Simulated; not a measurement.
System: CaCO₃ (R-3c, No. 167). Method: r²SCAN (plane waves, PAW).

Excerpt of the program's output:

```
Relaxation: its limit of steps is 80 (relax.max_steps)
Crystal: 10 atoms, lattice volume = 127.490 Å³
Basis set: ecut = 560 eV, 3833 PW (Γ), exchange–correlation on 150×150×150 points (27 copies of the dense FFT grid, shifted against one another)
Bands: 42, of which v1, the nominal top of the filled ones, is band 32 counted from 1 (31 counted from 0)
Symmetry: 12 space group operations
Space group: R-3c (ITA 167), of the structure as read, at distance tolerance 5.0e-5 Å
k-points: 65 of 512
Functional: x = r2scan, c = r2scan; τ floored in thin density (d = 2e-4 eV/Å³)
SCF iter   1: F=—  HF=-7566.651187 eV  |F-HF|=—  |Δ(HF+E_count)|=         —  Δρ=9.90e-3  dr2=1.04e-1  dr2_τ=9.10e-1
SCF iter   2: F=—  HF=-7566.847254 eV  |F-HF|=—  |Δ(HF+E_count)|=   1.96e-1  Δρ=4.59e-3  dr2=1.09e-2  dr2_τ=3.49e-3
  ...
SCF 1 converged in 7 iterations: F = -7566.844330 eV  dr2 = 7.08e-9
Crystal: 10 atoms, lattice volume = 127.490 Å³
Basis set: ecut = 560 eV, 3821 PW (Γ), exchange–correlation on 150×150×150 points (27 copies of the dense FFT grid, shifted against one another)
Initial density: handed on by an earlier stage of this run
  ...
Crystal: 10 atoms, lattice volume = 127.490 Å³
SCF 4 converged in 4 iterations: F = -7566.886254 eV  dr2 = 8.83e-9
Crystal: 10 atoms, lattice volume = 127.490 Å³
Basis set: ecut = 560 eV, 3821 PW (Γ), exchange–correlation on 162×162×162 points (27 copies of the dense FFT grid, shifted against one another)
SCF iter   5: F=—  HF=-7566.886190 eV  |F-HF|=—  |Δ(HF+E_count)|=  2.96e-10  Δρ=1.88e-7  dr2=3.67e-11  dr2_τ=6.74e-12
SCF iter   6: F=-7566.886190 eV  HF=-7566.886190 eV  |F-HF|=9.09e-13  |Δ(HF+E_count)|=  4.55e-12  Δρ=6.90e-8  dr2=3.35e-12  dr2_τ=4.65e-13
SCF 5 converged in 6 iterations: F = -7566.886190 eV  dr2 = 3.35e-12
SCF converged after 6 iterations
Free energy (F): -7566.886190 eV
Internal energy: -7566.886190 eV  (E = F + TS)
E sigma→0 (E₀):  -7566.886190 eV
Fermi energy:    6.826658 eV
--- Forces (eV/Å), atoms counted from 1 ---
  atom   1  Ca     0.00000000     0.00000000     0.00000000
  atom   2  Ca     0.00000000     0.00000000     0.00000000
  atom   3  C      0.00000000    -0.00000000     0.00000000
  atom   4  C      0.00000000     0.00000000     0.00000000
  atom   5  O      0.00000000    -0.00021574     0.00000000
  atom   6  O      0.00004586     0.00010787    -0.00018112
  atom   7  O     -0.00004586     0.00010787     0.00018112
  atom   8  O     -0.00000000     0.00021574     0.00000000
  atom   9  O     -0.00004586    -0.00010787     0.00018112
  atom  10  O      0.00004586    -0.00010787    -0.00018112
--- Stress (GPa, compression-positive) ---
       -2.846115       0.000000      -0.001203
       -0.000000      -2.841362      -0.000000
       -0.001203       0.000000      -2.841667
  P = ⅓ Tr σ = -2.8430 GPa (-28.430 kbar)
```

Write an input file that could have produced this run (the log leaves some choices open).

One answer among several that fit: 
Input:
```yaml
crystal:
  lattice:
    - [5.9137577988, -2.5343677014, -0.0120649995]
    - [5.9137577988, 2.5343677014, -0.0120649995]
    - [4.8363246686, 0.0, 4.2433076972]
  atoms:
    - { symbol: Ca, position: [0.0, 0.0, 0.0] }
    - { symbol: Ca, position: [0.5, 0.5, 0.5] }
    - { symbol: C, position: [0.25, 0.25, 0.25] }
    - { symbol: C, position: [0.75, 0.75, 0.75] }
    - { symbol: O, position: [0.9929131073, 0.5070868927, 0.25] }
    - { symbol: O, position: [0.25, 0.9929131073, 0.5070868927] }
    - { symbol: O, position: [0.5070868927, 0.25, 0.9929131073] }
    - { symbol: O, position: [0.0070868927, 0.4929131073, 0.75] }
    - { symbol: O, position: [0.75, 0.0070868927, 0.4929131073] }
    - { symbol: O, position: [0.4929131073, 0.75, 0.0070868927] }
basis:
  ecutwfc: 560
  ecutrho_ratio: 4
  xc_grid: 3
kpoints:
  mp_grid: { grid: [8, 8, 8] }
hamiltonian:
  xc: r2scan
  dispersion: none
  pseudopotentials: { kind: paw }
scf:
  occupations: { method: fermi_dirac, width: 0.01 }
output:
  forces: true
  stress: true
  eigenvalues: true
relax:
  f_tol: 0.004
  escape_saddle: false
  max_steps: 80
  cell: { stress_tol: 0.02, fix: [volume] }
```

The cell is one volume of an energy–volume scan, off the minimum.

The PAW data were made under PBE.

Cost on a shared machine: roughly 3 core-minutes.

The program is a code for electronic structure.
